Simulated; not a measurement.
Input for the program: R-B2PLYP/def2-TZVPPD on CH4O (SMILES CO). Files ending in .json are basis or fitting sets from the Basis Set Exchange.

Input:
```yaml
crystal:
  periodic: [false, false, false]
  atoms:
    - {symbol: C, position_ang: [0.35853575, 0.16298579, -0.04924378]}
    - {symbol: O, position_ang: [0.30316989, -1.01430710, 0.74658696]}
    - {symbol: H, position_ang: [0.23727688, -0.05768253, -1.11469419]}
    - {symbol: H, position_ang: [1.34422351, 0.59901340, 0.10437426]}
    - {symbol: H, position_ang: [-0.39573701, 0.89756779, 0.25229461]}
    - {symbol: H, position_ang: [-0.56022166, -1.42439580, 0.63417151]}
basis:
  gaussian:
    orbitals: def2-TZVPPD.json
hamiltonian:
  xc: {name: B2PLYP}
magnetization: {spin_polarized: false}
correlation: {electrons: outside_noble_gas}
scf: {lower_state_search: off}
```

Output:

```
Functional definition: B2PLYP
[...]
these checks for a lower state are left out or cut short: stability, starts, cluster_reference, orbital_swaps, neighbouring_geometries, increment
integrals: 0.13 GiB planned
829 factors; integrals over basis functions are off by at most 1.0e-3 eV
mean field: 0.47 GiB planned
mean field evaluation 1: about -3141.1412 eV, gradient 4.1e1 eV
mean field evaluation 2: about -3141.1411 eV, gradient 4.1e1 eV
mean field evaluation 4: about -3144.1393 eV, gradient 4.4e0 eV
mean field evaluation 8: about -3144.1724 eV, gradient 2.1e-2 eV
mean field -3144.17243053 eV, -115.5462056255 hartree, gradient 3.6e-6 eV, S^2 0.000000; 0 other end points of the search recorded, 0 dependent functions left out
2 core orbitals not correlated
reference -3144.17256513 eV, -115.5462105719 hartree; 7, 7 occupied and 136, 136 virtual orbitals, 829 factors
second order -14.00864805 eV of doubles, -0.00000000 eV of singles
Total energy: -3147.95490011 eV, -115.6852088184 hartree
Checks for a lower state left out: stability, starts, cluster_reference, orbital_swaps, neighbouring_geometries, increment
```

Self-consistency was reached.

Cost: very roughly 1.6 core-seconds.
